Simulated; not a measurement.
HLi, charge +1, doublet, at the geometry of the source list (a state made from the parent by changing its charge; the spin is typed, not shown lowest); B3LYP/6-31G*.

Here is a job for the program.
Input:
```yaml
crystal:
  periodic: [false, false, false]
  atoms:
    - {symbol: Li, position_ang: [0.00000000, 0.00000000, 0.82000000]}
    - {symbol: H, position_ang: [0.00000000, 0.00000000, -0.82000000]}
basis:
  gaussian:
    orbitals: 6-31G*
hamiltonian:
  xc: b3lyp
total_charge: 1
magnetization: {spin_polarized: true, initial_magnetization: 1}
accuracy: high
```

It wrote (shortened):

```
Functional definition: B3LYP
279 factors; integrals over basis functions are off by at most 3.1e-9 eV
mean field evaluation 1: about -211.6249 eV, gradient 1.9e0 eV
mean field evaluation 2: about -211.6617 eV, gradient 7.0e-2 eV
mean field evaluation 4: about -211.6640 eV, gradient 8.7e-2 eV
mean field evaluation 8: about -211.6641 eV, gradient 4.5e-5 eV
mean field evaluation 16: about -211.6641 eV, gradient 3.9e-8 eV
mean field -211.66409461 eV, -7.7785120059 hartree, gradient 3.9e-8 eV, S^2 0.750002; 0 other end points of the search recorded, 0 dependent functions left out
reference -211.66416260 eV, -7.7785145043 hartree; 2, 1 occupied and 15, 16 virtual orbitals, 279 factors
Total energy: -211.66416260 eV, -7.7785145043 hartree
```
